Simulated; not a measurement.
The gradient vanishes at this geometry of hydrogen cyanide (point group C∞v).

```xyz
3

C     -0.0350    -0.0006    -0.0001
N      1.1453     0.0200     0.0028
H     -1.1103    -0.0194    -0.0027
```
Charge 0, spin multiplicity 1.

**Question.** Minimum or saddle, according to PBE/6-31G, unrestricted?

**Answer.** Minimum. Harmonic wavenumbers (cm⁻¹): 749, 749, 2070, 3415. No other multiplicity that converged ends lower. At this point <S²> = 0.00.
